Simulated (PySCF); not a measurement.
PySCF input:

```python
from pyscf import gto, scf, dft

mol = gto.M(
    atom='''
    O     0.36963845    0.69252623   -1.55316292
    C     0.12783134    0.25596502   -0.54776687
    S    -0.19364496   -0.48553451    0.89295304
    H    -0.62577635    0.69255211    1.42465592
    ''',
    basis='def2-tzvpd',
    charge=1,
    spin=0,
    verbose=4,
)

mf = dft.RKS(mol, xc='m062x').density_fit(auxbasis='def2-universal-jkfit')
mf.grids.level = 4
mf.conv_tol = 1e-9
mf.max_cycle = 100
mf.max_memory = 1500
mf.kernel()
if not mf.converged:
    mf = mf.newton()
    mf.kernel(mf.make_rdm1())
mf.analyze()
```

Q: Predict the final energy.

A: -511.77996 Eh (M06-2X/def2-TZVPD).

It need not be the lowest isomer of its formula.
